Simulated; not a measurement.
Relaxation of C₃H₄N (8 atoms, charge -1, multiplicity 1), to a largest force component of 0.015 eV/Å in at most 40 steps.

The calculation used RKS PBE/def2-SVP.

```xyz
8
Properties=species:S:1:pos:R:3
C 1.202 1.212 0.570
C 0.646 0.151 0.013
N -0.257 -0.348 -0.693
C -1.281 -1.147 -0.544
H 2.235 1.195 0.920
H 0.689 2.171 0.739
H -1.641 -1.671 -1.428
H -1.592 -1.564 0.423
```

Where does it end, and by what steps?

It converged. Limits of this set-up: an anion without diffuse functions, the dipole of an ion depends on the origin. After 10 steps the energy has fallen by 0.152 eV; H7 moved furthest, 0.23 Å.

```tsv
step	energy less start (eV)	largest force component (eV/Å)	accepted
0	0.0000	0.994	yes
1	-0.0935	0.596	yes
2	-0.1096	0.499	yes
3	-0.1325	0.284	yes
4	-0.1404	0.341	yes
5	-0.1472	0.278	yes
6	-0.1465	0.292	no
7	-0.1498	0.082	yes
8	-0.1519	0.086	yes
9	-0.1523	0.019	yes
10	-0.1523	0.011	yes
```

```xyz
8
Properties=species:S:1:pos:R:3
C 1.217 1.207 0.569
C 0.806 0.056 -0.026
N -0.177 -0.423 -0.684
C -1.251 -1.174 -0.540
H 2.231 1.313 1.003
H 0.564 2.109 0.669
H -1.805 -1.514 -1.438
H -1.585 -1.573 0.447
```

The run took 17 s on 1 thread of Arm Neoverse V2, on a shared host, peak memory 0.13 GiB.
